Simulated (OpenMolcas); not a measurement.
# One shape, several levels: doublet HBS+

Wanted: a comparison of 3 runs (UHF/STO-3G, UB3LYP/STO-3G, UPBE0/STO-3G) of doublet HBS+. 

The results are computed with OpenMolcas 26.06.

1 further run of the same task is left out (set aside as unsound or not needed).

### 1 Starting point

The species is HBS+ (3 atoms), meant as a doublet with charge +1. SMILES of the parent species: `B=S`. The coordinates come from a PBE0-D4/def2-TZVP relaxation. That shape belongs to the parent species and isn't relaxed for this state.

Bond lengths: B1–S2 1.598 Å, B1–H3 1.175 Å. Angles: S2–B1–H3 180.0°.

### 2 A single-point energy at UHF/STO-3G (run 1)

File input.xyz:

```xyz
3

B     -0.038660    -0.014560     0.134750
S      0.399170     0.147640    -1.393290
H     -0.360510    -0.133080     1.258530
```

File run.input:

```
&GATEWAY
  BasLib
  $CurrDir
  Coord
  input.xyz
  Basis
  STO-3G
  Group
  NoSym

&SEWARD

&SCF
  UHF
  Charge
  1
  Spin
  2
  Thresholds
  1e-10 1e-07 1e-07 1e-05
  PrOrbitals
  1 1
```

The basis set STO-3G is read from a file made from the Basis Set Exchange's data (not shown).

Run with:

```sh
$ export MOLCAS_MEM=1860
$ pymolcas run.input > run.log
```

Output:

```text
--- Start Module: gateway ---
[...]
--- Stop Module: gateway /rc=_RC_ALL_IS_WELL_ ---
--- Start Module: seward ---
[...]
      Basis functions           15
--- Stop Module: seward /rc=_RC_ALL_IS_WELL_ ---
--- Start Module: scf ---
[...]
       Convergence after  23 Iterations
[...]
::    Total SCF energy                               -417.8475083114
[...]
      Total spin, S                                     0.5058089652
[...]
      Total electronic charge=   21.000000
      Total            charge=    1.000000
[...]
      Dipole Moment (debye):
      Origin of the operator (angstrom)=    0.2722    0.1006   -0.9501
                   X= -7.2075E-01               Y= -2.6765E-01               Z=  2.5150E+00           Total=  2.6299E+00
      Center of Charge (angstrom)
[...]
--- Stop Module: scf /rc=_RC_ALL_IS_WELL_ ---
[...]
```

Wall time 1.7 s (1 thread of Arm Neoverse V2, shared host); peak memory 0.37 GiB.

### 3 The energy at UB3LYP/STO-3G (run 2)

input.xyz is that of step 2.

File run.inp:

```
* BHS Kohn-Sham DFT
&gateway
baslib=$CurrDir
coord=input.xyz
basis=STO-3G
group=NoSym
&seward
gridinput
Grid=UltraFine
End of Grid
&scf
uhf
charge=1
spin=2
ksdft=B3LYP
thresholds=1e-10 1e-07 1e-07 1e-05
prorbitals=1 1
```

The basis set STO-3G is read from a file made from the Basis Set Exchange's data (not shown).

Run with:

```sh
$ export MOLCAS_MEM=1860
$ pymolcas run.inp > run.log
```

Output:

```text
--- Start Module: gateway ---
[...]
--- Stop Module: gateway /rc=_RC_ALL_IS_WELL_ ---
--- Start Module: seward ---
[...]
      Basis functions           15
--- Stop Module: seward /rc=_RC_ALL_IS_WELL_ ---
--- Start Module: scf ---
[...]
       Convergence after  22 Iterations
[...]
::    Total KS-DFT energy                            -418.5870220351
[...]
      Total spin, S                                     0.5007213717
[...]
      Total electronic charge=   21.000000
      Total            charge=    1.000000
[...]
      Dipole Moment (debye):
      Origin of the operator (angstrom)=    0.2722    0.1006   -0.9501
                   X= -5.2716E-01               Y= -1.9588E-01               Z=  1.8394E+00           Total=  1.9234E+00
      Center of Charge (angstrom)
[...]
--- Stop Module: scf /rc=_RC_ALL_IS_WELL_ ---
[...]
```

Run time: 5.4 s. Hardware: 1 thread of Arm Neoverse V2, shared host; peak memory 0.37 GiB.

### 4 A single-point energy at UPBE0/STO-3G (run 3)

input.xyz is that of step 3.

File run.inp:

```
>>> EXPORT MOLCAS_PRINT=2
&GATEWAY
BasLib
$CurrDir
Coord
input.xyz
Basis
STO-3G
Group
NoSym
&SEWARD
GridInput
Grid=UltraFine
End of Grid
&SCF
UHF
Charge
1
Spin
2
KSDFT
PBE0
Thresholds
1e-10 1e-07 1e-07 1e-05
PrOrbitals
1 1
```

The basis set STO-3G is read from a file made from the Basis Set Exchange's data (not shown).

Run with:

```sh
$ export MOLCAS_MEM=1860
$ pymolcas run.inp > run.log
```

Output:

```text
--- Start Module: gateway ---
[...]
--- Stop Module: gateway /rc=_RC_ALL_IS_WELL_ ---
--- Start Module: seward ---
[...]
      Basis functions           15
--- Stop Module: seward /rc=_RC_ALL_IS_WELL_ ---
--- Start Module: scf ---
[...]
       Convergence after  22 Iterations
[...]
::    Total KS-DFT energy                            -418.4176264184
[...]
      Total spin, S                                     0.5008469002
[...]
      Total electronic charge=   21.000000
      Total            charge=    1.000000
[...]
      Dipole Moment (debye):
      Origin of the operator (angstrom)=    0.2722    0.1006   -0.9501
                   X= -5.4954E-01               Y= -2.0417E-01               Z=  1.9175E+00           Total=  2.0051E+00
      Center of Charge (angstrom)
[...]
--- Stop Module: scf /rc=_RC_ALL_IS_WELL_ ---
[...]
```

Wall time 4.8 s (1 thread of Arm Neoverse V2, shared host); peak memory 0.37 GiB.

### 5 All runs side by side

| run | level | integration grid | energy (Eh) | HOMO energy (eV) | LUMO energy (eV) | ⟨S²⟩ | wall time |
| --- | --- | --- | --- | --- | --- | --- | --- |
| 1 | UHF/STO-3G | – | -417.847508 | -17.76 | -7.13 | 0.762 | 1.7 s |
| 2 | UB3LYP/STO-3G | UltraFine | -418.587022 | -15.41 | -13.15 | 0.751 | 5.4 s |
| 3 | UPBE0/STO-3G | UltraFine | -418.417626 | -15.65 | -12.82 | 0.752 | 4.8 s |

### 6 Outcome

| quantity | value |
| --- | --- |
| run 3: total energy | -418.41763 Eh |
| run 3: HOMO energy (highest over α and β) | -15.65 eV |
| run 3: LUMO energy (lowest over α and β) | -12.82 eV |
| run 3: ⟨S²⟩ | 0.752 |

In words: Totals of different functionals can't be ranked against each other. In runs 1, 2, 3 the basis is minimal, so the values are rough. All runs together took 12 s, the longest 5.4 s.
